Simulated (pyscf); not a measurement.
**Routes from F–GeH₂–F + hydrogen fluoride (HF)**

The steps listed break two (row 1) or three bonds (row 2) and form two. Each was searched with GFN2-xTB (tblite) first. Single points on ωB97X-D3(BJ)/def2-SVP structures (PySCF, gas phase). Energies: ωB97M-D3(BJ)/def2-TZVP, eV, from the separated reactants, singlet surface; ΔG‡ with ideal gas, 1 atm, RRHO with modes under 100 cm⁻¹ raised to 100, one conformer, R ln 2 for chiral ones without a mode under 150 cm⁻¹.

| products | type | ΔE‡ | ΔE | ΔG‡ 298 K | ΔG‡ 900 K | ν‡ (cm⁻¹) |
|---|---|---|---|---|---|---|
| F–GeH(F)–F + H₂ | four-centre exchange | 1.45 | -0.54 | 1.79 | 2.63 | 1170i |
| HF + F–GeH: [singlet] + HF | multi-bond step | 1.58 | +1.83 | – | – | 1332i |

A dash marks a saddle under its separated products, where this table gives no free-energy barrier. Row 1: On the reactant side the descent ends in a complex, 0.28 eV under the separated species and 1.71 eV under the saddle at ωB97X-D3(BJ)/def2-TZVP. Row 2: On the reactant side the descent ends in a complex (not fully relaxed), 0.28 eV under the separated species and 1.96 eV under the saddle at ωB97X-D3(BJ)/def2-TZVP. On the product side the descent ends in an adduct with a F–Ge contact, 0.72 eV under the separated species and 0.35 eV under the saddle at ωB97X-D3(BJ)/def2-TZVP. 

Plain bond fissions and candidates not yet searched are not listed, and one of them may be faster. Each barrier is that of the saddle found; lower ones may exist. Elements up to Kr have no core potential and no relativistic terms here.
